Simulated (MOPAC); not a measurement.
# C4H4O (SMILES C#COC=C): PM6-ORG

What is the vertical ionisation energy of C4H4O at PM6-ORG? 

The results are computed with MOPAC 23.2.5.

16 further runs of the same task are left out: 1 that didn't finish, 15 set aside as unsound or not needed.

### 1 The molecule

The species is C4H4O (9 atoms), meant as a singlet with charge 0. SMILES: `C#COC=C`. Geometry: optimised at PM6-ORG. This is one conformer, not always the lowest.

Bond lengths: C1–C2 1.211 Å, C2–O3 1.314 Å, O3–C4 1.385 Å, C4–C5 1.331 Å, C1–H6 1.042 Å, C4–H7 1.090 Å, C5–H8 1.082 Å, C5–H9 1.082 Å. Angles: C1–C2–O3 174.4°, C2–O3–C4 117.1°, O3–C4–C5 128.7°, C2–C1–H6 179.3°, O3–C4–H7 105.7°, C5–C4–H7 125.6°, C4–C5–H8 120.9°, C4–C5–H9 124.5°, H8–C5–H9 114.6°.

### 2 The harmonic vibrations at PM6-ORG

c4h4o.mop

```
PM6-ORG FORCE THERMO(298,398,100) THREADS=1 AUX(PRECISION=6)
PM6-ORG frequencies
C#COC=C
C      0.688551 +1     2.019126 +1     0.882002 +1
C      0.879239 +1     0.980175 +1     0.290352 +1
O      1.209058 +1    -0.110347 +1    -0.363746 +1
C      0.204991 +1    -1.037095 +1    -0.591460 +1
C     -1.076143 +1    -0.980900 +1    -0.235168 +1
H      0.536092 +1     2.916105 +1     1.389697 +1
H      0.676033 +1    -1.854368 +1    -1.138512 +1
H     -1.756861 +1    -1.785046 +1    -0.481410 +1
H     -1.525664 +1    -0.160165 +1     0.308175 +1
```

Run with:

```console
$ mopac c4h4o.mop
```

c4h4o.out:

```text
MOPAC v23.2.5
PM6-ORG CALCULATION RESULTS

 *  PM6-ORG    - The PM6-ORG Hamiltonian to be used
 *  FORCE      - FORCE CALCULATION SPECIFIED
 *  THREADS=1  - MULTI-THREADING NOT USED
 *  AUX        - OUTPUT AUXILIARY INFORMATION
 *  THERMO     - THERMODYNAMIC QUANTITIES TO BE CALCULATED
PM6-ORG FORCE THERMO(298,398,100) THREADS=1 AUX(PRECISION=6)
 PM6-ORG frequencies
 C#COC=C
   ATOM   CHEMICAL          X               Y               Z
  NUMBER   SYMBOL      (ANGSTROMS)     (ANGSTROMS)     (ANGSTROMS)

     1       C          0.68855100  *   2.01912600  *   0.88200200  *
     2       C          0.87923900  *   0.98017500  *   0.29035200  *
     3       O          1.20905800  *  -0.11034700  *  -0.36374600  *
[... 5 lines of this table left out ...]
     9       H         -1.52566400  *  -0.16016500  *   0.30817500  *

          CARTESIAN COORDINATES

    NO.       ATOM           X           Y           Z

     1         C          0.6886      2.0191      0.8820
     2         C          0.8792      0.9802      0.2904
     3         O          1.2091     -0.1103     -0.3637
[... 5 lines of this table left out ...]
     9         H         -1.5257     -0.1602      0.3082

           Empirical Formula: C4 H4 O  =     9 atoms

      MOLECULAR POINT GROUP   :   Cs

      RHF CALCULATION, NO. OF DOUBLY OCCUPIED LEVELS = 13

          HEAT OF FORMATION =      47.374856 KCALS/MOLE

          CARTESIAN COORDINATE DERIVATIVES

   NUMBER  ATOM         X            Y            Z

     1       C      0.001333     0.001269     0.000275
     2       C     -0.000210    -0.002488    -0.000874
     3       O      0.000069     0.000011    -0.000199
[... 5 lines of this table left out ...]
     9       H     -0.000591    -0.000679    -0.002049

 DIPOLE           X         Y         Z       TOTAL
 POINT-CHG.     0.318    -1.375     0.001     1.411
 HYBRID         0.200     0.192    -0.000     0.278
 SUM            0.518    -1.182     0.000     1.291

          GRADIENT NORM =   0.00499

          MOLECULAR WEIGHT =   68.08

          ROTATIONAL CONSTANTS IN CM(-1)

          A =    0.45797851   B =    0.12708748   C =    0.09948166

           PRINCIPAL MOMENTS OF INERTIA IN UNITS OF 10**(-40)*GRAM-CM**2

          A =       61.1224   B =      220.2636   C =      281.3861

          ORIENTATION OF MOLECULE IN FORCE CALCULATION

    NO.       ATOM         X         Y         Z

     1          C      -2.0108    0.6533   -0.0002
     2          C      -0.8001    0.6533   -0.0002
     3          O       0.5073    0.7820   -0.0002
[... 5 lines of this table left out ...]
     9          H      -0.2090   -1.9418    0.0000

    FIRST DERIVATIVES WILL BE USED IN THE CALCULATION OF SECOND DERIVATIVES

          ESTIMATED TIME TO COMPLETE CALCULATION =        0.42 SECONDS

    FOR POINT-GROUP Cs   THERE ARE   2 UNIQUE SYMMETRY FUNCTIONS.

 STEP:   1 TIME =     0.00 SECS, INTEGRAL =      0.00 TIME LEFT: 172799.99
 STEP:   2 TIME =     0.00 SECS, INTEGRAL =      0.01 TIME LEFT: 172799.98
 STEP:   3 TIME =     0.01 SECS, INTEGRAL =      0.02 TIME LEFT: 172799.98
 STEP:   4 TIME =     0.00 SECS, INTEGRAL =      0.02 TIME LEFT: 172799.97
 STEP:   5 TIME =     0.00 SECS, INTEGRAL =      0.02 TIME LEFT: 172799.97
 STEP:   6 TIME =     0.01 SECS, INTEGRAL =      0.03 TIME LEFT: 172799.96
 STEP:   7 TIME =     0.00 SECS, INTEGRAL =      0.04 TIME LEFT: 172799.96
 STEP:   8 TIME =     0.00 SECS, INTEGRAL =      0.04 TIME LEFT: 172799.95
 STEP:   9 TIME =     0.00 SECS, INTEGRAL =      0.04 TIME LEFT: 172799.95
 STEP:  10 TIME =     0.00 SECS, INTEGRAL =      0.05 TIME LEFT: 172799.95
 STEP:  11 TIME =     0.00 SECS, INTEGRAL =      0.05 TIME LEFT: 172799.94
 STEP:  12 TIME =     0.01 SECS, INTEGRAL =      0.06 TIME LEFT: 172799.93
 STEP:  13 TIME =     0.00 SECS, INTEGRAL =      0.06 TIME LEFT: 172799.93
 STEP:  14 TIME =     0.00 SECS, INTEGRAL =      0.07 TIME LEFT: 172799.93
 STEP:  15 TIME =     0.00 SECS, INTEGRAL =      0.07 TIME LEFT: 172799.92
 STEP:  16 TIME =     0.01 SECS, INTEGRAL =      0.08 TIME LEFT: 172799.91
 STEP:  17 TIME =     0.00 SECS, INTEGRAL =      0.08 TIME LEFT: 172799.91
 STEP:  18 TIME =     0.00 SECS, INTEGRAL =      0.09 TIME LEFT: 172799.91
 STEP:  19 TIME =     0.00 SECS, INTEGRAL =      0.09 TIME LEFT: 172799.90
 STEP:  20 TIME =     0.00 SECS, INTEGRAL =      0.09 TIME LEFT: 172799.90
 STEP:  21 TIME =     0.00 SECS, INTEGRAL =      0.10 TIME LEFT: 172799.89
 STEP:  22 TIME =     0.00 SECS, INTEGRAL =      0.10 TIME LEFT: 172799.89
 STEP:  23 TIME =     0.00 SECS, INTEGRAL =      0.11 TIME LEFT: 172799.89
 STEP:  24 TIME =     0.00 SECS, INTEGRAL =      0.11 TIME LEFT: 172799.88
 STEP:  25 TIME =     0.00 SECS, INTEGRAL =      0.11 TIME LEFT: 172799.88
 STEP:  26 TIME =     0.00 SECS, INTEGRAL =      0.12 TIME LEFT: 172799.88
 STEP:  27 TIME =     0.00 SECS, INTEGRAL =      0.12 TIME LEFT: 172799.87

(To convert to Hartree/Bohr^2, multiply by (10^(-21) x N x a0^2)/(4.184 x 627.51) =  0.0642)

           FORCE MATRIX IN MILLIDYNES/ANGSTROM

                  C  1       C  2       O  3       C  4       C  5       H  6
 ------------------------------------------------------------------------------
     C    1  19.947091
     C    2  14.329589  22.307458
     O    3   0.947972   6.680478  10.839793
     C    4   0.113877   1.341011   4.398123  20.879441
[... 4 lines of this table left out ...]
     H    9   0.011647   0.082240   0.070993   0.547470   4.381331   0.004755

                  H  7       H  8       H  9
 ------------------------------------------
     H    7   4.766342
     H    8   0.047014   4.643335
     H    9   0.144137   0.262981   4.656685

          HEAT OF FORMATION =      47.374856 KCALS/MOLE
[... 35 lines left out ...]
           MASS-WEIGHTED COORDINATE ANALYSIS (NORMAL COORDINATES)
[... 35 lines left out ...]
 TRANSITION DIPOLE   0.3014         O 3 -- C 4         +22.0% (256.9%)      0.0%
[... 7 lines left out ...]
 TRANSITION DIPOLE   0.0867         C 5 -- H 9         +15.3% (257.5%)     87.7%
[... 7 lines left out ...]
 TRANSITION DIPOLE   0.6636         C 2 -- O 3         +33.0% ( 84.0%)      0.0%
[... 7 lines left out ...]
 TRANSITION DIPOLE   0.1119         C 4 -- C 5         +17.1% (137.3%)      0.1%
[... 7 lines left out ...]
 TRANSITION DIPOLE   0.1168         C 5 -- H 9         +25.6% ( 67.7%)      0.0%
[... 7 lines left out ...]
 TRANSITION DIPOLE   0.2040         C 2 -- O 3         +14.7% ( 84.1%)      0.0%
[... 7 lines left out ...]
 TRANSITION DIPOLE   0.4868         C 1 -- C 2          +4.1% ( 20.4%)      0.0%
[... 7 lines left out ...]
 TRANSITION DIPOLE   0.4692         C 1 -- C 2          +4.7% ( 23.4%)      0.1%
[... 7 lines left out ...]
 TRANSITION DIPOLE   0.4385         O 3 -- C 4         +18.6% ( 67.1%)     72.4%
[... 5 lines left out ...]
 VIBRATION         10    5A"         ATOM PAIR     ENERGY CONTRIBUTION    RADIAL
 FREQUENCY           926.71         C 4 -- H 7         +70.7% ( 87.3%)      0.0%
 TRANSITION DIPOLE   0.0541         C 5 -- H 8          +9.6% ( 32.2%)      0.0%
 TRAVEL (Ang.)       0.2847         C 4 -- C 5          +8.2% ( 29.6%)      0.0%
 REDUCED MASS        0.8979         O 3 -- C 4          +5.3% ( 24.0%)      0.0%
 EFFECTIVE MASS      2.6870
 FORCE CONSTANT      0.4543

 VIBRATION         11    6A'         ATOM PAIR     ENERGY CONTRIBUTION    RADIAL
 FREQUENCY           990.16         C 2 -- C 4         +15.2% ( 64.2%)     93.5%
 TRANSITION DIPOLE   0.1914         C 4 -- H 7         +14.2% ( 62.0%)     59.8%
 TRAVEL (Ang.)       0.2535         C 2 -- O 3         +14.0% ( 61.5%)     94.7%
 REDUCED MASS        1.0594         C 1 -- H 6         +13.4% ( 60.1%)     98.4%
 EFFECTIVE MASS      9.0754         C 4 -- C 5         +10.7% ( 53.9%)      0.5%
 FORCE CONSTANT      0.6120         O 3 -- C 4         +10.5% ( 53.2%)     96.1%

 VIBRATION         12    6A"         ATOM PAIR     ENERGY CONTRIBUTION    RADIAL
 FREQUENCY          1014.17         C 5 -- H 9         +54.2% ( 71.4%)      0.0%
 TRANSITION DIPOLE   0.7404         C 5 -- H 8         +37.5% ( 59.4%)      0.0%
 TRAVEL (Ang.)       0.2733         C 4 -- C 5          +6.8% ( 25.2%)      0.0%
 REDUCED MASS        0.8902         C 4 -- H 7          +1.5% ( 11.7%)      0.0%
 EFFECTIVE MASS      2.5125
 FORCE CONSTANT      0.5394

 VIBRATION         13    7A'         ATOM PAIR     ENERGY CONTRIBUTION    RADIAL
 FREQUENCY          1190.82         O 3 -- C 4         +27.8% ( 73.3%)     67.3%
 TRANSITION DIPOLE   1.6824         C 2 -- O 3         +16.6% ( 56.6%)     88.3%
 TRAVEL (Ang.)       0.1522         C 4 -- C 5         +12.3% ( 48.7%)      3.4%
 REDUCED MASS        2.4430         C 5 -- H 9         +11.9% ( 48.0%)     12.7%
 EFFECTIVE MASS     10.1928         C 4 -- H 7         +10.4% ( 44.9%)     20.9%
 FORCE CONSTANT      2.0411

 VIBRATION         14    8A'         ATOM PAIR     ENERGY CONTRIBUTION    RADIAL
 FREQUENCY          1229.94         C 5 -- H 9         +28.1% ( 61.1%)      0.1%
 TRANSITION DIPOLE   0.5258         C 5 -- H 8         +21.4% ( 53.4%)      0.3%
 TRAVEL (Ang.)       0.2824         O 3 -- C 4         +17.9% ( 48.7%)     89.1%
 REDUCED MASS        0.6873         C 2 -- O 3          +9.9% ( 36.3%)     83.9%
 EFFECTIVE MASS      4.6866
 FORCE CONSTANT      0.6126

 VIBRATION         15    9A'         ATOM PAIR     ENERGY CONTRIBUTION    RADIAL
 FREQUENCY          1242.77         C 4 -- H 7         +50.3% ( 80.8%)      0.0%
 TRANSITION DIPOLE   0.1025         C 2 -- O 3         +10.1% ( 36.2%)     93.4%
 TRAVEL (Ang.)       0.2541         C 5 -- H 8          +9.3% ( 34.8%)      0.2%
 REDUCED MASS        0.8403         O 3 -- C 4          +9.2% ( 34.5%)      1.6%
 EFFECTIVE MASS      4.1680
 FORCE CONSTANT      0.7646

 VIBRATION         16   10A'         ATOM PAIR     ENERGY CONTRIBUTION    RADIAL
 FREQUENCY          2088.37         C 4 -- C 5         +40.1% ( 98.2%)     99.0%
 TRANSITION DIPOLE   1.9016         O 3 -- C 4         +13.6% ( 57.1%)     59.3%
 TRAVEL (Ang.)       0.0810         C 4 -- H 7         +13.3% ( 56.5%)      5.0%
 REDUCED MASS        4.9247         C 2 -- C 4         +13.2% ( 56.3%)      5.1%
 EFFECTIVE MASS     11.4200
 FORCE CONSTANT     12.6545

 VIBRATION         17   11A'         ATOM PAIR     ENERGY CONTRIBUTION    RADIAL
 FREQUENCY          2165.87         C 1 -- C 2         +46.9% ( 96.9%)    100.0%
 TRANSITION DIPOLE   1.1548         C 2 -- O 3         +23.4% ( 68.5%)     99.5%
 TRAVEL (Ang.)       0.0742         C 2 -- C 4         +21.3% ( 65.2%)     84.1%
 REDUCED MASS        5.6564         C 1 -- H 6          +7.8% ( 39.6%)    100.0%
 EFFECTIVE MASS     11.6577
 FORCE CONSTANT     15.6335

 VIBRATION         18   12A'         ATOM PAIR     ENERGY CONTRIBUTION    RADIAL
 FREQUENCY          2850.43         C 5 -- H 8         +47.7% ( 71.4%)     89.6%
 TRANSITION DIPOLE   0.7565         C 5 -- H 9         +46.1% ( 70.2%)     88.7%
 TRAVEL (Ang.)       0.2220         C 4 -- C 5          +3.1% ( 18.3%)     97.6%
 REDUCED MASS        0.4800         C 4 -- H 7          +2.9% ( 17.6%)     92.7%
 EFFECTIVE MASS      1.6454
 FORCE CONSTANT      2.2980

 VIBRATION         19   13A'         ATOM PAIR     ENERGY CONTRIBUTION    RADIAL
 FREQUENCY          2914.72         C 4 -- H 7         +85.1% ( 95.4%)     99.8%
 TRANSITION DIPOLE   0.3387         C 5 -- H 9          +7.7% ( 28.6%)     98.3%
 TRAVEL (Ang.)       0.1720         C 4 -- C 5          +3.0% ( 17.9%)     58.0%
 REDUCED MASS        0.7818         C 2 -- C 4          +1.8% ( 13.7%)     32.5%
 EFFECTIVE MASS      1.6799
 FORCE CONSTANT      3.9132

 VIBRATION         20   14A'         ATOM PAIR     ENERGY CONTRIBUTION    RADIAL
 FREQUENCY          2944.76         C 5 -- H 8         +49.3% ( 70.7%)     98.3%
 TRANSITION DIPOLE   0.6564         C 5 -- H 9         +43.6% ( 66.5%)     96.8%
 TRAVEL (Ang.)       0.2203         C 4 -- H 7          +5.6% ( 23.8%)     99.9%
 REDUCED MASS        0.4717         C 4 -- C 5          +1.3% ( 11.4%)      6.3%
 EFFECTIVE MASS      1.5764
 FORCE CONSTANT      2.4100

 VIBRATION         21   15A'         ATOM PAIR     ENERGY CONTRIBUTION    RADIAL
 FREQUENCY          3060.46         C 1 -- H 6         +94.5% ( 99.4%)    100.0%
 TRANSITION DIPOLE   1.0474         C 1 -- C 2          +5.0% ( 22.9%)    100.0%
 TRAVEL (Ang.)       0.1527         C 2 -- O 3          +0.2% (  5.0%)     99.3%
 REDUCED MASS        0.9453         C 2 -- C 4          +0.2% (  4.9%)     83.2%
 EFFECTIVE MASS      1.9731
 FORCE CONSTANT      5.2168

      SYMMETRY NUMBER FOR POINT-GROUP Cs  =  1

          SYSTEM IS A GROUND STATE

 C#COC=C
 PM6-ORG frequencies

          MOLECULE IS NOT LINEAR

          THERE ARE 21 GENUINE VIBRATIONS IN THIS SYSTEM
          THIS THERMODYNAMICS CALCULATION IS LIMITED TO
          MOLECULES WHICH HAVE NO INTERNAL ROTATIONS

                    CALCULATED THERMODYNAMIC PROPERTIES
                                          *
   TEMP. (K)   PARTITION FUNCTION   H.O.F.    ENTHALPY  HEAT CAPACITY ENTROPY
                                   KCAL/MOL   CAL/MOLE    CAL/K/MOL  CAL/K/MOL

 298.00  VIB.     0.6866D+01                  1625.1084    12.2868     9.2818
         ROT.     0.6943D+05                   888.2803     2.9808    25.1344
         INT.     0.4767D+06                  2513.3887    15.2676    34.4161
[... 13 lines of this table left out ...]
         TOT.                       49.626    6244.5678    24.6349    79.4675

   *: NOTE: HEATS OF FORMATION ARE RELATIVE TO THE
            ELEMENTS IN THEIR STANDARD STATE AT 298K
              (=  Standard Enthalpy of Formation).

            Hvib:  Zero-point energy is not included.
                   frequencies of less than zero cm-1 are not included.
            Hrot = (3/2)RT
            Htra = (3/2)RT + pV = (5/2)RT

            Heat capacity is Cp, not Cv

           FORCE CONSTANT IN CARTESIAN COORDINATES (Millidynes/A)

    ATOM   CHEMICAL       X               Y               Z
   NUMBER   SYMBOL  FORCE CONSTANT  FORCE CONSTANT  FORCE CONSTANT

      1       C       19.905746        0.953586        0.851502
      2       C       22.231263        1.617012        0.866103
      3       O        9.400853        5.195820        0.382239
[... 5 lines of this table left out ...]
      9       H        4.187971        1.062563        0.350168

 *                    *
 * JOB ENDED NORMALLY *
 *                    *

 TOTAL JOB TIME:             0.14 SECONDS

 == MOPAC DONE ==
```

Wall time 0.16 s (1 thread of Arm Neoverse N1, shared host).

(Continued in part 2 of 2.)
